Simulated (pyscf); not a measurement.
# Four-centre exchange: AsH₃ + AlH₃ → AsH₃ + AlH₃

Gas phase, singlet surface, charge 0. Bonds broken: As1–H2, Al5–H6. Bonds formed: As1–H6, H2–Al5. PySCF, gas phase, ωB97X-D3(BJ)/def2-SVP geometries. MP2 and CC: frozen core, UHF for open shells. ΔMP2 is the change of the MP2 total energy from the triple- to the quadruple-zeta basis.

Transition state (Å):

```xyz
8

As    -1.8878    -0.0076     0.8305
H     -0.3210    -0.8744     0.3110
H     -2.2451    -1.4964     0.7998
H     -3.1039     0.3065    -0.0456
Al     0.2211     0.2111    -0.8432
H     -1.2217     1.0177    -0.5767
H      1.3572     1.0730    -0.1602
H      0.1919    -0.4728    -2.2696
```

One imaginary mode, 837i cm⁻¹; descent along it reached the two sides named, in the forms told below.

```
bond    change  reactant side (Å)  saddle  product side
------  ------  -----------------  ------  ------------
As1–H2  breaks              1.547   1.864           3.2
Al5–H6  breaks              1.589   1.674         2.105
As1–H6   forms                3.2   1.864         1.547
H2–Al5   forms              2.105   1.675         1.589
```

Electronic energies relative to the separated reactants (kcal/mol):

```csv
level,barrier,reaction energy,reverse barrier
ωB97X-D3(BJ)/def2-TZVP,20.4,0.0,20.4
PBE/def2-TZVP,17.6,0.0,17.6
r²SCAN/def2-TZVP,19.2,0.0,19.2
B3LYP-D3(BJ)/def2-TZVP,22.2,0.0,22.2
PBE0-D3(BJ)/def2-TZVP,19.0,0.0,19.0
M06-2X/def2-TZVP,20.5,0.0,20.5
ωB97M-D3(BJ)/def2-TZVP,24.3,0.0,24.3
HF/def2-TZVP,38.4,0.0,38.4
MP2/def2-QZVPP,26.8,0.0,26.8
CCSD/def2-TZVPP,27.4,0.0,27.4
CCSD(T)/def2-TZVPP,25.3,0.0,25.3
CCSD(T)/def2-TZVPP + ΔMP2(QZVPP),25.4,0.0,25.4
```

With CCSD(T)/def2-TZVPP + ΔMP2(QZVPP) energies and thermal terms (ideal gas, 1 atm, RRHO with modes under 100 cm⁻¹ raised to 100, one conformer, R ln 2 for rigid chiral ones), in kcal/mol:

```
T (K)   ΔH‡   ΔG‡   ΔH   ΔG
-----  ----  ----  ---  ---
298    26.3  36.0  0.0  0.0
600    26.4  45.9  0.0  0.0
900    26.8  55.6  0.0  0.0
1200   27.4  65.1  0.0  0.0
```

On the reactant side the descent ends in an adduct with a Al–As contact, 6.2 kcal/mol under the separated species and 26.7 kcal/mol under the saddle at ωB97X-D3(BJ)/def2-TZVP. On the product side the descent ends in an adduct with a Al–As contact (not fully relaxed), 6.2 kcal/mol under the separated species and 26.7 kcal/mol under the saddle at ωB97X-D3(BJ)/def2-TZVP. This is the saddle that the search found; another between the same sides may lie lower. The CCSD(T) − MP2 part came from the unnamed code, without density fitting, on the same reference. The frozen core leaves the outer d or s,p core shells of the metals and heavy elements correlated in the MP2 and CC values, and def2-TZVPP describes them poorly, which can shift differences by a few kcal/mol. Elements up to Kr have no core potential and no relativistic terms here.
